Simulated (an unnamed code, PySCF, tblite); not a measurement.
System: H₄FGe (anion, charge -1), singlet: backside substitution at Ge, threefold axis kept. Scanned: Ge-F distance and Ge-H distance. Other coordinates (H-Ge-H angle, Ge-H length) were minimised at B3LYP/def2-SVPD.

Levels of theory: GFN2-xTB, 300 K electronic temperature (tblite); RHF/aug-cc-pVDZ (PySCF); wB97X-V/aug-cc-pVDZ (PySCF); CAM-B3LYP/aug-cc-pVDZ (PySCF); RKS-PBE/aug-cc-pVDZ = restricted PBE/aug-cc-pVDZ (unnamed code).

Energies in kcal/mol at chosen points (x: Ge-F distance (Å); y: Ge-H distance (Å)), relative to x = 2.11, y = 1.62:

```
method               (2.68, 3.37)  (2.68, 3.37)  (2.96, 1.62)  (2.26, 2.60)  (2.11, 2.91)  (2.26, 1.99)  (3.83, 1.99)
-------------------  ------------  ------------  ------------  ------------  ------------  ------------  ------------
GFN2-xTB                     63.6          63.6          19.4          23.4          26.3           6.4          48.0
RHF                          77.6          77.6          11.4          34.9          33.9          11.8          36.7
wB97X-V                      78.2          78.2          12.0          35.6          36.6          11.7          37.6
CAM-B3LYP                    75.3          75.3          11.4          34.6          35.5          11.4          36.3
RKS-PBE/aug-cc-pVDZ          65.1          65.1          11.5          30.1          31.8           9.3          33.7
```
